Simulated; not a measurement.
Molecule: methanamine, CH5N, net charge 0, singlet state. SMILES: CN
Structure (B3LYP-D3(BJ)/def2-TZVP minimum search):
```
C
H 1 1.0912
H 1 1.0912 2 107.19
H 1 1.0988 2 107.88 3 -115.94
N 1 1.4624 2 109.21 3 118.20
H 5 1.0129 1 110.75 2 -179.27
H 5 1.0129 6 106.88 1 120.72
```
Charge 0, spin multiplicity 1.

Wanted: enthalpy of formation at 298 K, in kcal/mol. Set-up: 6-31G* and kin with 6d, 5d where marked; no dispersion term unless named; UHF or UKS for open shells; no spin-orbit coupling; non-relativistic. Ab initio and DFT rows: single points at B3LYP-D3(BJ) geometries, with unscaled harmonic terms from B3LYP/6-31G* at its own minima, enthalpies of formation by atomisation with measured atoms.

```csv
species,coefficient,"E at PBE/6-31G*, Eh","E at B3LYP/def2-TZVPD, Eh","H(298 K) - E, kcal/mol"
CN (CH5N),+1,-95.71678,-95.90299,43.14
C atom,-1,-37.78288,-37.85953,-
H atom,-5,-0.49743,-0.50215,-
N atom,-1,-54.51279,-54.60405,-
```

The atoms take no thermal term, since their enthalpies of formation at 0 K are used: the result is the sum of coefficient times E, plus the molecule's thermal term, plus number times (enthalpy of formation minus H(298) - H(0)) over the atoms. Measured values of the atoms (G2/97 table in ASE), kcal/mol:

```csv
atom,number,enthalpy of formation of the gas at 0 K,H(298) - H(0) of the element's standard state
C,1,169.98,0.25
H,5,51.63,1.01
N,1,112.53,1.04
```

Measured values: Active Thermochemical Tables 1.112 (ions: stationary electron), as tabulated in the package chemicals; they hold spin-orbit and core effects, anharmonicity.  Value to compare with, the measured value: -5.0 kcal/mol. 1 Eh = 627.5095 kcal/mol.

### Question
Work the quantity out at each level, and compare with the measured value.

### Answer

- PBE/6-31G*: the sum of coefficient times E is -0.93396 Eh, or -586.07 kcal/mol; the thermal terms add 43.14; the atoms' measured terms add 534.32. Result: -8.6 kcal/mol. Its error against the measured value is -3.6 kcal/mol.
- B3LYP/def2-TZVPD: the sum of coefficient times E is -0.92866 Eh, or -582.74 kcal/mol; the thermal terms add 43.14; the atoms' measured terms add 534.32. Result: -5.3 kcal/mol. Its error against the measured value is -0.3 kcal/mol.
